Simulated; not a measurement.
`CC1=C(N)C1` + H₂O → `NC1=C(O)C1` + CH₄ at 500 K and 1 bar (formal hydrolysis of a C–C bond).

Gas-phase electronic energies from the program, PBE0-D4/def2-TZVP geometries. CBS: MP2 limit from def2 TZ/QZ plus the TZ coupled-cluster correction, frozen cores. This one scheme is used for every species. Each species was taken in one conformer, which may not be the lowest.

```csv
species,CCSD(T)/CBS energy (Eh),H − E (kJ/mol),S (J/(mol·K))
`CC1=C(N)C1`,-211.03675,311.3,375.9
H₂O,-76.37941,73.2,206.3
`NC1=C(O)C1`,-246.93223,247.4,365.5
CH₄,-40.46206,135.6,206.8
```

H − E and S are ideal-gas, rigid-rotor, harmonic terms from PBE0-D4/def2-TZVP, for one conformer and one mirror image of each species. 1 Eh = 2625.50 kJ/mol, R = 8.31446 J/(mol·K).

By hand: ΔE, ΔH, ΔS and ΔG.

ΔE = (-246.93223) + (-40.46206) − (-211.03675) − (-76.37941) = 0.02187 Eh = 57.4 kJ/mol. Δ(H − E) = 247.4 + 135.6 − 311.3 − 73.2 = -1.5, so ΔH = 55.9 kJ/mol. ΔS = 365.5 + 206.8 − 375.9 − 206.3 = -9.9 J/(mol·K). ΔG = 55.9 − 500 × (-9.9)/1000 = 60.9 kJ/mol.

By hand: the equilibrium constant, and the temperature at which ΔG would vanish if ΔH and ΔS stayed fixed.

log₁₀ K = −ΔG/(RT ln 10) = -6.4. ΔH and −TΔS have one sign here, so there is no such temperature.

The number of gas molecules stays the same, so ΔS is small and ΔH decides. A doubt of 5 kJ/mol in ΔE shifts log₁₀ K by 0.5 here. Other conformers and mirror images would add mixing entropy, several J/(mol·K) or more a flexible species. These are equilibria of isolated gas molecules and say nothing of rates. Largest T1 diagnostic: 0.011 (customary marks: 0.02 for closed shells, 0.045 for open ones).

ΔS is within the doubt of such terms, so its sign, and with it that verdict, could turn.

Wall times of runs on species here (3 to 12 atoms): PBE0-D4/def2-TZVP relaxation (4 runs), 0.8 to 57 s each; PBE0-D4/def2-TZVP vibrational analysis (4 runs), 0.8 s to 3.5 min each. They ran on 2 to 4 threads of AMD EPYC 7R43 or Arm Neoverse V1 (where recorded). Some hosts were shared, so the times are rough. The program was a development build.
